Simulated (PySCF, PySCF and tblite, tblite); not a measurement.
# i-BuOMe (C₅H₁₂O): conformers and averaged spectra

Aim: find the conformers of i-BuOMe (C₅H₁₂O) (`COCC(C)C`), weigh them, and average their properties.

Programs: PySCF 2.14.0 with density-fitted response routines of our own, and tblite 0.8.0. All values are computed, except where a source is named. Atoms count from 0 throughout.

## (1) The molecule as given

18 atoms, charge 0, multiplicity 1; geometry from: MMFF94s geometry.

Bonds of the start (Å): C0–H6 1.10, C0–H7 1.09, C0–H8 1.10, C0–O1 1.44, C2–C3 1.55, C2–H10 1.09, C2–H9 1.10, C3–C4 1.53, C3–C5 1.54, C3–H11 1.08, C4–H12 1.10, C4–H13 1.09, C4–H14 1.10, C5–H15 1.09, C5–H16 1.09, C5–H17 1.10, O1–C2 1.42.

## (2) GFN2-xTB relaxation, conformer 1

The job: settings as JSON, then the geometry in Å.

```
{"job": {"xc": "GFN2-xTB", "basis": "xTB", "kind": "relax"}, "charge": 0, "multiplicity": 1}
C      2.797900    -0.272200    -0.099800
O      1.471700    -0.213200    -0.650600
C      0.543300     0.280900     0.309500
C     -0.861400     0.317900    -0.339000
C     -1.867100     0.964600     0.621200
C     -1.331800    -1.097900    -0.711200
H      3.126300     0.735000     0.183300
H      3.469900    -0.653700    -0.862100
H      2.825500    -0.942400     0.767000
H      0.825600     1.298000     0.603200
H      0.533400    -0.354100     1.197500
H     -0.814700     0.896000    -1.253600
H     -2.863400     1.016100     0.163200
H     -1.950400     0.406400     1.548800
H     -1.564000     1.998300     0.858700
H     -0.650600    -1.556400    -1.421600
H     -2.322100    -1.063300    -1.159000
H     -1.376900    -1.753900     0.170900
```

Command:

```console
OMP_NUM_THREADS=1 python ens_run.py task.json out
```

One launch serves the whole session.

The log of the run:

```text
step      E/eV     max force
  0    -568.26055    1.077
  1    -568.29965    0.252
  2    -568.30439    0.248
  3    -568.30854    0.201
  4    -568.31192    0.178
  5    -568.31437    0.103
  6    -568.31580    0.095
  7    -568.31660    0.062
  8    -568.31715    0.061
  9    -568.31761    0.047
 10    -568.31800    0.051
 11    -568.31838    0.055
 12    -568.31878    0.061
 13    -568.31915    0.048
 14    -568.31942    0.032
 15    -568.31942    0.032
 16    -568.31951    0.026
 17    -568.31966    0.020
 18    -568.31971    0.020
 19    -568.31985    0.023
 20    -568.31995    0.023
 21    -568.32006    0.025
 22    -568.32018    0.027
 23    -568.32035    0.031
 24    -568.32050    0.034
 25    -568.32062    0.030
 26    -568.32072    0.026
 27    -568.32084    0.023
 28    -568.32098    0.028
 29    -568.32114    0.028
 30    -568.32126    0.021
 31    -568.32135    0.023
 32    -568.32143    0.019
 33    -568.32150    0.022
 34    -568.32157    0.021
 35    -568.32165    0.019
 36    -568.32172    0.017
 37    -568.32179    0.018
 38    -568.32183    0.014
 39    -568.32186    0.010
 40    -568.32188    0.010
 41    -568.32191    0.012
 42    -568.32195    0.012
 43    -568.32198    0.013
 44    -568.32202    0.016
 45    -568.32206    0.014
 46    -568.32209    0.010
 47    -568.32210    0.007
 48    -568.32211    0.009
 49    -568.32212    0.010
 50    -568.32213    0.009
 51    -568.32214    0.006
 52    -568.32215    0.005
 53    -568.32215    0.006
 54    -568.32215    0.007
 55    -568.32216    0.005
 56    -568.32217    0.008
 57    -568.32218    0.008
 58    -568.32219    0.011
 59    -568.32221    0.013
 60    -568.32223    0.010
 61    -568.32224    0.007
 62    -568.32225    0.007
 63    -568.32226    0.011
 64    -568.32227    0.010
 65    -568.32228    0.008
 66    -568.32229    0.005
 67    -568.32229    0.004
 68    -568.32229    0.007
 69    -568.32230    0.007
 70    -568.32230    0.006
 71    -568.32231    0.005
 72    -568.32231    0.007
 73    -568.32232    0.009
 74    -568.32233    0.007
 75    -568.32233    0.004
 76    -568.32233    0.004
```

Gain 0.062 eV; displacement 0.06 Å root mean square.

**GFN2-xTB relaxation, conformer 2**

The job: settings as JSON, then the geometry in Å.

```
{"job": {"xc": "GFN2-xTB", "basis": "xTB", "kind": "relax"}, "charge": 0, "multiplicity": 1}
C      2.332500    -0.919400    -0.160200
O      1.456500    -0.181600    -1.030100
C      0.628000     0.731500    -0.325000
C     -0.581300     0.058000     0.336800
C     -1.413100    -0.741800    -0.658900
C     -1.455200     1.086600     1.052600
H      1.754300    -1.572400     0.496600
H      2.953700    -0.232900     0.434500
H      2.982900    -1.539900    -0.777300
H      0.253600     1.449900    -1.071600
H      1.205700     1.305000     0.396800
H     -0.220000    -0.662000     1.099000
H     -1.799000    -0.088300    -1.450500
H     -0.813700    -1.533400    -1.135300
H     -2.272500    -1.206100    -0.174900
H     -2.293300     0.606800     1.578500
H     -1.856900     1.820300     0.350600
H     -0.870900     1.626200     1.807400
```

The log of the run:

```text
step      E/eV     max force
  0    -568.25758    0.948
  1    -568.29324    0.272
  2    -568.30096    0.257
  3    -568.30798    0.203
  4    -568.31298    0.166
  5    -568.31637    0.114
  6    -568.31800    0.099
  7    -568.31888    0.084
  8    -568.31947    0.054
  9    -568.31992    0.053
 10    -568.32031    0.053
 11    -568.32073    0.060
 12    -568.32118    0.053
 13    -568.32163    0.050
 14    -568.32202    0.048
 15    -568.32234    0.044
 16    -568.32258    0.034
 17    -568.32258    0.034
 18    -568.32267    0.024
 19    -568.32282    0.020
 20    -568.32288    0.021
 21    -568.32300    0.020
 22    -568.32307    0.021
 23    -568.32316    0.024
 24    -568.32325    0.025
 25    -568.32334    0.024
 26    -568.32344    0.025
 27    -568.32357    0.028
 28    -568.32377    0.045
 29    -568.32403    0.052
 30    -568.32427    0.039
 31    -568.32445    0.041
 32    -568.32463    0.040
 33    -568.32483    0.044
 34    -568.32501    0.037
 35    -568.32514    0.023
 36    -568.32522    0.018
 37    -568.32528    0.022
 38    -568.32533    0.022
 39    -568.32538    0.016
 40    -568.32541    0.013
 41    -568.32544    0.018
 42    -568.32547    0.020
 43    -568.32551    0.017
 44    -568.32556    0.018
 45    -568.32560    0.016
 46    -568.32564    0.019
 47    -568.32568    0.016
 48    -568.32571    0.011
 49    -568.32573    0.012
 50    -568.32575    0.011
 51    -568.32577    0.011
 52    -568.32579    0.010
 53    -568.32581    0.009
 54    -568.32582    0.010
 55    -568.32584    0.011
 56    -568.32586    0.011
 57    -568.32589    0.012
 58    -568.32592    0.013
 59    -568.32595    0.018
 60    -568.32598    0.019
 61    -568.32601    0.015
 62    -568.32603    0.009
 63    -568.32605    0.011
 64    -568.32606    0.010
 65    -568.32607    0.008
 66    -568.32608    0.005
 67    -568.32608    0.006
 68    -568.32609    0.007
 69    -568.32610    0.007
 70    -568.32610    0.008
 71    -568.32611    0.007
 72    -568.32612    0.005
 73    -568.32612    0.006
 74    -568.32613    0.005
 75    -568.32613    0.005
 76    -568.32613    0.006
 77    -568.32614    0.005
 78    -568.32614    0.004
```

Gain 0.069 eV; displacement 0.07 Å root mean square.

## (3) GFN2-xTB relaxation, conformer 3

The job: settings as JSON, then the geometry in Å.

```
{"job": {"xc": "GFN2-xTB", "basis": "xTB", "kind": "relax"}, "charge": 0, "multiplicity": 1}
C      2.615400     0.020400    -0.306200
O      1.297600    -0.085500     0.237400
C      0.302800     0.210800    -0.711200
C     -1.100900     0.090100    -0.094400
C     -1.283900     1.062200     1.080400
C     -1.366700    -1.347000     0.390000
H      2.791500     1.049500    -0.650500
H      2.740500    -0.675100    -1.129700
H      3.338300    -0.223900     0.475600
H      0.378900    -0.473900    -1.560100
H      0.436100     1.235800    -1.083400
H     -1.845100     0.321600    -0.856100
H     -2.308000     1.010500     1.478100
H     -0.588400     0.850900     1.893600
H     -1.112000     2.101500     0.742600
H     -1.247300    -2.057300    -0.418900
H     -2.382100    -1.441100     0.778800
H     -0.675400    -1.643200     1.193600
```

The log of the run:

```text
step      E/eV     max force
  0    -568.24368    0.961
  1    -568.27851    0.319
  2    -568.28584    0.234
  3    -568.29010    0.182
  4    -568.29371    0.164
  5    -568.29589    0.111
  6    -568.29701    0.104
  7    -568.29767    0.076
  8    -568.29823    0.061
  9    -568.29865    0.051
 10    -568.29896    0.044
 11    -568.29928    0.041
 12    -568.29974    0.062
 13    -568.30035    0.063
 14    -568.30099    0.068
 15    -568.30150    0.053
 16    -568.30191    0.047
 17    -568.30227    0.052
 18    -568.30255    0.033
 19    -568.30255    0.033
 20    -568.30266    0.029
 21    -568.30283    0.023
 22    -568.30291    0.022
 23    -568.30314    0.029
 24    -568.30331    0.028
 25    -568.30348    0.027
 26    -568.30361    0.024
 27    -568.30373    0.022
 28    -568.30384    0.021
 29    -568.30393    0.018
 30    -568.30401    0.023
 31    -568.30409    0.020
 32    -568.30416    0.018
 33    -568.30423    0.017
 34    -568.30429    0.017
 35    -568.30436    0.024
 36    -568.30445    0.031
 37    -568.30459    0.038
 38    -568.30475    0.039
 39    -568.30491    0.027
 40    -568.30502    0.021
 41    -568.30508    0.017
 42    -568.30512    0.014
 43    -568.30514    0.011
 44    -568.30515    0.012
 45    -568.30517    0.010
 46    -568.30518    0.007
 47    -568.30519    0.007
 48    -568.30519    0.007
 49    -568.30520    0.009
 50    -568.30521    0.008
 51    -568.30521    0.006
 52    -568.30522    0.007
 53    -568.30523    0.008
 54    -568.30525    0.011
 55    -568.30526    0.011
 56    -568.30527    0.006
 57    -568.30528    0.005
 58    -568.30528    0.005
 59    -568.30529    0.004
 60    -568.30529    0.003
```

Gain 0.062 eV; displacement 0.06 Å root mean square.

## (4) DFT optimisation, start 1: PBE0-D3(BJ)/def2-SVP

The job: settings as JSON, then the geometry in Å.

```
{"job": {"kind": "geom", "xc": "PBE0", "basis": "def2-SVP", "d3": "d3bj", "grid": 1, "maxiter": 40}, "charge": 0, "multiplicity": 1}
C      2.764697    -0.262325    -0.124665
O      1.462788    -0.184515    -0.636113
C      0.524514     0.274014     0.311118
C     -0.849294    -0.314013    -0.014307
C     -1.915782     0.312883     0.878863
C     -0.825333    -1.831492     0.144149
H      3.123227     0.720712     0.208511
H      3.398402    -0.623582    -0.932244
H      2.820851    -0.958382     0.722813
H      0.479426     1.375354     0.287428
H      0.833954    -0.027999     1.325126
H     -1.066126    -0.075459    -1.060180
H     -2.893317    -0.100339     0.643710
H     -1.700083     0.109738     1.925980
H     -1.955169     1.390824     0.738997
H     -0.027719    -2.251129    -0.462224
H     -1.771952    -2.262592    -0.172695
H     -0.652554    -2.101365     1.184204
```

The log of the run:

```text
step      E/eV     max force
  0     -7413.83682   0.7983
  1     -7413.89006   0.3904
  2     -7413.90184   0.3149
  3     -7413.89541   0.7710
  4     -7413.90852   0.1730
  5     -7413.91335   0.2151
  6     -7413.91615   0.2887
  7     -7413.91885   0.1257
  8     -7413.92161   0.0760
  9     -7413.92377   0.1317
 10     -7413.92399   0.0866
 11     -7413.92466   0.0373
 12     -7413.92481   0.0361
 13     -7413.92495   0.0188
```

Wall time 87 s (1 thread of Arm Neoverse V2, shared host); peak memory 0.61 GiB.

Relaxing gained 0.088 eV and moved the atoms by 0.24 Å on average (rms).

## (5) DFT optimisation, start 2: PBE0-D3(BJ)/def2-SVP

The job: settings as JSON, then the geometry in Å.

```
{"job": {"kind": "geom", "xc": "PBE0", "basis": "def2-SVP", "d3": "d3bj", "grid": 1, "maxiter": 40}, "charge": 0, "multiplicity": 1}
C      2.306636    -0.924400    -0.149872
O      1.475458    -0.179175    -1.001666
C      0.607338     0.715566    -0.343756
C     -0.585587     0.046972     0.357536
C     -1.412249    -0.739503    -0.655584
C     -1.434399     1.105239     1.055588
H      1.744246    -1.645018     0.454456
H      2.874559    -0.268463     0.522376
H      2.997652    -1.465900    -0.793646
H      0.237083     1.377328    -1.131903
H      1.172589     1.318449     0.384231
H     -0.202950    -0.645438     1.115267
H     -1.875993    -0.061165    -1.368568
H     -0.773691    -1.427072    -1.204739
H     -2.194306    -1.307658    -0.156859
H     -2.282414     0.640260     1.552683
H     -1.812112     1.824918     0.332488
H     -0.850620     1.641377     1.800820
```

The log of the run:

```text
step      E/eV     max force
  0     -7413.83739   0.8450
  1     -7413.88187   0.2136
  2     -7413.88264   0.0464
  3     -7413.88355   0.0419
  4     -7413.88369   0.0094
```

It took 31 s on 1 thread of Arm Neoverse V2, shared host; peak memory 0.56 GiB.

The energy fell by 0.046 eV, and the atoms moved 0.05 Å (root mean square).

## (6) DFT optimisation, start 3: PBE0-D3(BJ)/def2-SVP

The job: settings as JSON, then the geometry in Å.

```
{"job": {"kind": "geom", "xc": "PBE0", "basis": "def2-SVP", "d3": "d3bj", "grid": 1, "maxiter": 40}, "charge": 0, "multiplicity": 1}
C      2.566724     0.014690    -0.268668
O      1.266340    -0.085927     0.238884
C      0.277735     0.216432    -0.719280
C     -0.970366     0.764185    -0.021500
C     -0.636056     2.051410     0.727141
C     -1.546599    -0.281035     0.929546
H      2.781878     1.032755    -0.619945
H      2.725926    -0.681363    -1.103134
H      3.242776    -0.236970     0.546267
H      0.020742    -0.691577    -1.289541
H      0.665843     0.961649    -1.433197
H     -1.707395     0.983730    -0.802789
H     -1.518965     2.438806     1.229887
H      0.132656     1.851684     1.468348
H     -0.267667     2.810396     0.040442
H     -1.826198    -1.181278     0.386722
H     -2.428825     0.108027     1.432121
H     -0.802399    -0.543184     1.676241
```

The log of the run:

```text
step      E/eV     max force
  0     -7413.83870   0.7356
  1     -7413.89476   0.3259
  2     -7413.90405   0.4155
  3     -7413.89681   0.5811
  4     -7413.91072   0.2035
  5     -7413.91508   0.0916
  6     -7413.91674   0.2595
  7     -7413.91878   0.0751
  8     -7413.91962   0.0462
  9     -7413.92037   0.1487
 10     -7413.92124   0.0409
 11     -7413.92145   0.0301
 12     -7413.92168   0.0689
 13     -7413.92180   0.0304
 14     -7413.92176   0.0132
```

Run time: 94 s. Hardware: 1 thread of Arm Neoverse V2, shared host; peak memory 0.56 GiB.

Gain 0.083 eV; displacement 0.26 Å root mean square.

## (7) Shieldings, conformer 1: wB97X-D/pcSseg-1 in chloroform

The job: settings as JSON, then the geometry in Å.

```
{"job": {"xc": "wB97X-D", "basis": "pcSseg-1", "solvent": "chloroform", "kind": "nmr", "pop": true}, "charge": 0, "multiplicity": 1}
C      2.813681    -0.136528    -0.156294
O      1.498236    -0.461744    -0.468601
C      0.560044     0.103131     0.397934
C     -0.836201    -0.358166     0.015105
C     -1.880708     0.341005     0.874979
C     -0.954369    -1.874560     0.094561
H      2.993053     0.957407    -0.188225
H      3.468593    -0.617087    -0.897276
H      3.102991    -0.494476     0.853155
H      0.616590     1.212085     0.360978
H      0.774842    -0.189933     1.449883
H     -0.986181    -0.055186    -1.037120
H     -2.898109     0.041573     0.581205
H     -1.755730     0.081068     1.939767
H     -1.816100     1.437096     0.787839
H     -0.176348    -2.355930    -0.513856
H     -1.938465    -2.217283    -0.261111
H     -0.835287    -2.222139     1.135551
```

The log of the run:

```text
coarse grid: 13960 points
cycle   1  E = -272.7419200043  dE =  6.419e-01  |g| = 5.622e-01  |ddm| = 3.374e+00
cycle   2  E = -272.7404137856  dE =  1.506e-03  |g| = 6.118e-01  |ddm| = 7.683e-01
cycle   3  E = -272.8019924365  dE = -6.158e-02  |g| = 4.454e-02  |ddm| = 4.034e-01
cycle   4  E = -272.8023425699  dE = -3.501e-04  |g| = 1.850e-02  |ddm| = 3.957e-02
cycle   5  E = -272.8024225606  dE = -7.999e-05  |g| = 3.648e-03  |ddm| = 1.718e-02
cycle   6  E = -272.8024260054  dE = -3.445e-06  |g| = 5.016e-04  |ddm| = 3.415e-03
final grid: 131712 points
cycle   7  E = -272.8525436684  dE = -1.835e-04  |g| = 3.929e-03  |ddm| = 4.040e-02
cycle   8  E = -272.8525470693  dE = -3.401e-06  |g| = 2.938e-03  |ddm| = 8.038e-03
cycle   9  E = -272.8525487075  dE = -1.638e-06  |g| = 7.170e-04  |ddm| = 2.264e-03
cycle  10  E = -272.8525488137  dE = -1.062e-07  |g| = 3.240e-04  |ddm| = 1.057e-03
cycle  11  E = -272.8525488358  dE = -2.206e-08  |g| = 4.106e-05  |ddm| = 3.320e-04
cycle  12  E = -272.8525488365  dE = -7.121e-10  |g| = 1.575e-05  |ddm| = 1.148e-04
converged SCF energy = -272.8525488365

GIAO shielding tensors (ppm)
atom      isotropic    diamagn.    paramagn.     s11        s22        s33       span
  0 C      125.247     242.163    -116.916     94.827     98.097    182.816     87.989
  1 O      317.703     399.496     -81.793    291.246    316.753    345.110     53.864
  2 C      104.327     248.500    -144.173     72.470     90.328    150.183     77.713
  3 C      154.128     245.312     -91.184    146.105    154.625    161.655     15.549
  4 C      164.839     247.228     -82.389    149.595    156.840    188.082     38.486
  5 C      163.975     247.604     -83.629    148.866    158.180    184.879     36.013
  6 H       28.154      28.572      -0.418     24.422     25.559     34.479     10.057
  7 H       27.641      27.578       0.063     23.566     25.068     34.289     10.722
  8 H       28.197      28.350      -0.153     24.336     25.903     34.352     10.016
  9 H       28.199      33.274      -5.075     24.118     29.229     31.251      7.133
 10 H       28.813      33.337      -4.525     25.566     29.278     31.594      6.028
 11 H       29.891      32.871      -2.980     26.831     27.995     34.847      8.016
 12 H       30.339      29.280       1.059     26.096     27.940     36.980     10.884
 13 H       30.840      30.214       0.625     27.285     28.839     36.396      9.111
 14 H       30.432      30.238       0.194     25.903     28.047     37.345     11.442
 15 H       29.871      30.731      -0.860     24.469     29.628     35.515     11.047
 16 H       30.478      29.529       0.949     26.316     27.955     37.162     10.846
 17 H       30.989      30.414       0.575     28.004     28.445     36.518      8.514
```

Wall time 18 s (1 thread of Arm Neoverse V2, shared host); peak memory 1 GiB.

Key values: HOMO -9.26 eV, LUMO 3.43 eV; dipole 1.42 D.

## (8) Single-point energy, conformer 1: B3LYP/def2-TZVP in chloroform

Changed since step 7:

```diff
@@ -1,2 +1,2 @@
-{"job": {"xc": "wB97X-D", "basis": "pcSseg-1", "solvent": "chloroform", "kind": "nmr", "pop": true}, "charge": 0, "multiplicity": 1}
+{"job": {"xc": "B3LYP", "basis": "def2-TZVP", "solvent": "chloroform", "kind": "sp"}, "charge": 0, "multiplicity": 1}
 C      2.813681    -0.136528    -0.156294
```

The log of the run:

```text
coarse grid: 13960 points
cycle   1  E = -272.9971333147  dE =  3.866e-01  |g| = 6.759e-01  |ddm| = 2.789e+00
cycle   2  E = -272.8857206485  dE =  1.114e-01  |g| = 1.022e+00  |ddm| = 1.902e+00
cycle   3  E = -273.0896609908  dE = -2.039e-01  |g| = 1.122e-01  |ddm| = 1.410e+00
cycle   4  E = -273.0916001841  dE = -1.939e-03  |g| = 4.698e-02  |ddm| = 9.924e-02
cycle   5  E = -273.0920866326  dE = -4.864e-04  |g| = 6.795e-03  |ddm| = 3.564e-02
cycle   6  E = -273.0920958020  dE = -9.169e-06  |g| = 2.379e-03  |ddm| = 6.088e-03
final grid: 131712 points
cycle   7  E = -273.0854939612  dE = -8.482e-05  |g| = 8.255e-03  |ddm| = 7.644e-02
cycle   8  E = -273.0854814819  dE =  1.248e-05  |g| = 1.123e-02  |ddm| = 1.350e-02
cycle   9  E = -273.0855092071  dE = -2.773e-05  |g| = 1.074e-03  |ddm| = 7.805e-03
cycle  10  E = -273.0855093937  dE = -1.866e-07  |g| = 3.505e-04  |ddm| = 1.321e-03
cycle  11  E = -273.0855094178  dE = -2.408e-08  |g| = 7.747e-05  |ddm| = 4.109e-04
cycle  12  E = -273.0855094190  dE = -1.207e-09  |g| = 2.464e-05  |ddm| = 5.912e-05
cycle  13  E = -273.0855094191  dE = -1.327e-10  |g| = 2.219e-06  |ddm| = 1.609e-05
converged SCF energy = -273.0855094191
```

Wall time 14 s (1 thread of Arm Neoverse V2, shared host); peak memory 1 GiB.

This run: HOMO -7.12 eV, LUMO 1.00 eV; dipole 1.23 D.

(Part 1 of 4 ends here.)
